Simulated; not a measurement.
Species: BeH (charge +1, singlet). SMILES: [BeH+]
Structure (B3LYP-D3(BJ)/def2-TZVP minimum search):
```xyz
2

Be     0.0000     0.0000    -0.2644
H      0.0000     0.0000     1.0577
```
Charge +1, spin multiplicity 1.

Quantity: vertical triplet-singlet gap (E(triplet) - E(singlet); each state is the SCF solution reached for its spin), in kcal/mol. Conventions: valence correlation only, UHF/UKS for unpaired electrons, spin-orbit terms neglected. No relativistic terms. Basis-set limits of correlation are two-point, X^-3; Hartree-Fock from the larger set.

CCSD(T)/CBS(def2-TZVPPD,def2-QZVPPD) gives 100.3 kcal/mol.

Another calculation gave 98.2 kcal/mol. Which level was it?
A. wB97M-V/def2-TZVPD
B. wB97X-V/def2-TZVPD
C. PBE0/def2-TZVPD
D. B2PLYP/def2-TZVPD

D, B2PLYP/def2-TZVPD. The others give 95.0 (PBE0), 106.4 (wB97M-V), 101.1 (wB97X-V) kcal/mol.
